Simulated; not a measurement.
We consider antifluorite Na2Se, described by r²SCAN (plane waves, PAW).

Input:

Input:
```yaml
crystal:
  lattice:
    - [0.0, 3.4138034792, 3.4138034792]
    - [3.4138034792, 0.0, 3.4138034792]
    - [3.4138034792, 3.4138034792, 0.0]
  atoms:
    - { symbol: Na, position: [0.25, 0.25, 0.25] }
    - { symbol: Na, position: [0.75, 0.75, 0.75] }
    - { symbol: Se, position: [0.0, 0.0, 0.0] }
basis:
  ecutwfc: 560
  ecutrho_ratio: 4
  xc_grid: 3
kpoints:
  mp_grid: { grid: [8, 8, 8] }
hamiltonian:
  xc: r2scan
  dispersion: none
  pseudopotentials: { kind: paw }
scf:
  occupations: { method: fermi_dirac, width: 0.01 }
  convergence: { dr2_threshold: 0.0000000003 }
output:
  forces: true
  stress: true
  eigenvalues: true
```

Q: How many irreducible k-points, plane waves at Γ does the program set up, and what pressure does the run end with?

A: 29 irreducible k-points, 2421 plane waves at Γ; P = -0.50 GPa, so the cell is stretched and would shrink at this level.

Output (set-up and result lines):

```
Crystal: 3 atoms, lattice volume = 79.569 Å³
Basis set: ecut = 560 eV, 2421 PW (Γ), exchange–correlation on 120×120×120 points (27 copies of the dense FFT grid, shifted against one another)
Bands: 21, of which v1, the nominal top of the filled ones, is band 17 counted from 1 (16 counted from 0)
Symmetry: 48 space group operations
Space group: Fm-3m (ITA 225), of the structure as read, at distance tolerance 4.3e-5 Å
k-points: 29 of 512
Functional: x = r2scan, c = r2scan; τ floored in thin density (d = 2e-4 eV/Å³)
SCF iter   1: F=—  HF=-8459.142264 eV  |F-HF|=—  |Δ(HF+E_count)|=         —  Δρ=6.62e-3  dr2=1.92e-2  dr2_τ=4.72e-3
SCF iter   2: F=—  HF=-8459.150325 eV  |F-HF|=—  |Δ(HF+E_count)|=   8.06e-3  Δρ=1.55e-3  dr2=1.00e-3  dr2_τ=4.48e-4
  ...
SCF iter   6: F=—  HF=-8459.150858 eV  |F-HF|=—  |Δ(HF+E_count)|=   2.66e-7  Δρ=4.66e-6  dr2=5.76e-9  dr2_τ=2.82e-9
SCF iter   7: F=-8459.150858 eV  HF=-8459.150858 eV  |F-HF|=1.27e-11  |Δ(HF+E_count)|=   1.55e-8  Δρ=2.05e-7  dr2=1.22e-11  dr2_τ=6.91e-13
SCF 1 converged in 7 iterations: F = -8459.150858 eV  dr2 = 1.22e-11
SCF converged after 7 iterations
Free energy (F): -8459.150858 eV
Internal energy: -8459.150858 eV  (E = F + TS)
E sigma→0 (E₀):  -8459.150858 eV
Fermi energy:    3.640090 eV
--- Forces (eV/Å), atoms counted from 1 ---
  atom   1  Na    -0.00000000    -0.00000000     0.00000000
  atom   2  Na    -0.00000000    -0.00000000    -0.00000000
  atom   3  Se    -0.00000000    -0.00000000    -0.00000000
--- Stress (GPa, compression-positive) ---
       -0.496880       0.000000      -0.000000
       -0.000000      -0.496880      -0.000000
       -0.000000      -0.000000      -0.496880
  P = ⅓ Tr σ = -0.4969 GPa (-4.969 kbar)
```

The cell is one volume of an energy–volume scan, off the minimum.

The PAW data were made under PBE.

Computing time: roughly 6 core-seconds.
